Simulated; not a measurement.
in.yaml

```yaml
crystal:
  periodic: [false, false, false]
  atoms:
    - {symbol: O, position_ang: [0.000141, -0.000094, -0.037605]}
    - {symbol: H, position_ang: [0.844105, 0.012710, 0.202099]}
    - {symbol: H, position_ang: [-0.433740, 0.726051, 0.195546]}
    - {symbol: H, position_ang: [-0.412597, -0.737275, 0.199267]}
basis:
  gaussian: {orbitals: 6-31G}
total_charge: 1
magnetization: {spin_polarized: true, initial_magnetization: 0}
correlation: {method: ccsd_t, electrons: outside_noble_gas}
accuracy: high
```

```sh
$ dft run in.yaml --threads 1 --pin off --events-out ev --progress --plain --max-ram 2393MiB
```

Output:

```
284 factors; integrals over basis functions are off by at most 2.9e-9 eV
mean field evaluation 1: about -2069.9964 eV, gradient 3.8e1 eV
mean field evaluation 2: about -2069.9999 eV, gradient 3.8e1 eV
mean field evaluation 4: about -2074.5839 eV, gradient 9.3e-1 eV
mean field evaluation 8: about -2074.5900 eV, gradient 1.1e-3 eV
mean field evaluation 16: about -2073.4993 eV, gradient 1.9e1 eV
mean field -2074.58999562 eV, -76.2397761314 hartree, gradient 1.3e-8 eV, S^2 0.000000; 0 other end points of the search recorded, 0 dependent functions left out
1 core orbitals not correlated: weight in the atoms' cores, before any rotation towards them, 1.000 or more for the frozen orbitals, at most 0.000 for the correlated occupied ones
reference -2074.58999562 eV, -76.2397761314 hartree; 4, 4 occupied and 10, 10 virtual orbitals, 284 factors
second order -3.19893823 eV of doubles, -0.00000000 eV of singles
cycle   1  -3.32623578 eV  change   -1.3e-1 eV  update   2.9e-2
cycle   2  -3.40897426 eV  change   -8.3e-2 eV  update   8.9e-3
cycle   3  -3.42105266 eV  change   -1.2e-2 eV  update   2.0e-3
cycle   4  -3.42116976 eV  change   -1.2e-4 eV  update   3.5e-4
cycle   5  -3.42118347 eV  change   -1.4e-5 eV  update   6.1e-5
cycle   6  -3.42119355 eV  change   -1.0e-5 eV  update   1.6e-5
cycle   7  -3.42119106 eV  change    2.5e-6 eV  update   4.8e-6
cycle   8  -3.42119089 eV  change    1.7e-7 eV  update   9.3e-7
cycle   9  -3.42119083 eV  change    6.4e-8 eV  update   1.6e-7
cycle  10  -3.42119070 eV  change    1.3e-7 eV  update   2.3e-8
cycle  11  -3.42119073 eV  change   -2.5e-8 eV  update   8.9e-9
cycle  12  -3.42119071 eV  change    1.6e-8 eV  update   3.8e-8
cycle  13  -3.42119071 eV  change    5.2e-9 eV  update   9.8e-9
cycle  14  -3.42119070 eV  change    1.7e-9 eV  update   1.8e-9
cycle  15  -3.42119070 eV  change  -1.4e-10 eV  update  3.8e-10
perturbative correction -0.02156825 eV, -0.0007926184 hartree
Total energy: -2078.03275457 eV, -76.3662951892 hartree
```

Ran on 1 thread of Arm Neoverse V1, shared host: 0.3 s wall, 0.17 GiB peak host memory.
